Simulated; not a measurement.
**Computed properties of BeI2**

BeI2:
```
CELL_PARAMETERS angstrom
     -3.50700     6.32772     3.06414
      3.50700    -6.32772     3.06414
      3.50700     6.32772    -3.06414
ATOMIC_POSITIONS crystal
  Be 0.25000 0.25000 0.00000
  Be 0.75000 0.75000 0.00000
  I  0.60509 0.31006 0.91515
  I  0.39491 0.68994 0.08485
  I  0.89491 0.81006 0.70498
  I  0.10509 0.18994 0.29502
```

Space group Ibam (No. 72); conventional cell a = 7.0140 Å, b = 12.6554 Å, c = 6.1283 Å, α = β = γ = 90.00°.

Method: the unnamed program at the PBE level (PAW). The cell and atoms are relaxed at this level. Other levels are named where they apply.

Cell and energy:

```
Item                                                          Result
-----------------------------------------------------  -------------
Volume per atom                                             45.33 Å³
Density                                                   3.21 g/cm³
Formation energy from the elements (no fitted shifts)  -0.58 eV/atom
```

Electronic structure:

```
Property                                                                                                                                                               Value
----------------------------------------  ----------------------------------------------------------------------------------------------------------------------------------
Band gap                                                                                                                                                  4.20 eV (indirect)
Valence-band maximum                                                            off the standard path, at k = (0.271, -0.271, -0.281) in fractions of the reciprocal vectors
Conduction-band minimum                   on the G0–X line, 28 % of the way from G0 (k = 0.359, 0.365, -0.365 in fractions of the reciprocal vectors) (2 equivalent valleys)
Smallest direct gap on the standard path                                                                                                                             4.43 eV
Electron effective mass                                                                                                                 0.67, 1.0, 1.3 mₑ (principal values)
Hole effective mass                                                                                                                       1.3, 3.8, 29 mₑ (principal values)
```

Mechanics:

```
Property                              Value
----------------------------------  -------
Bulk modulus (Birch–Murnaghan fit)  0.8 GPa
Pressure derivative B′                 11.1
```

Measured values beside these (the calculation is for a static lattice, so differences also hold thermal and zero-point effects unless the basis says static lattice):

| quantity | measured | PBE | basis and source |
|---|---|---|---|
| ΔH_f (eV/atom) | -0.65 | -0.58 | room temperature; 298 K; as given in McBride, Gordon, Reno, NASA TM-4513 (1993) |

The first step of the workflow began from a Materials Project structure, measured or hypothetical; the Crystallography Open Database files this formula in space group No. 72, but the cells were not matched. Its standing as an ambient phase is unchecked. Symmetry was held in the PBE relaxation; whether a distortion lowers the energy is not shown. The volume lies over 15 % above that of the usual cell of this phase: another minimum, or an error of the functional. A crystal of weakly bound chains computed without a dispersion correction: the cell and the soft elastic constants depend strongly on that. The references are the lowest solids computed at this level, not always the standard phases. Scalar-relativistic: spin–orbit coupling is off unless named, which matters more the heavier the elements.

Potentials: the later of the program's two PAW sets.
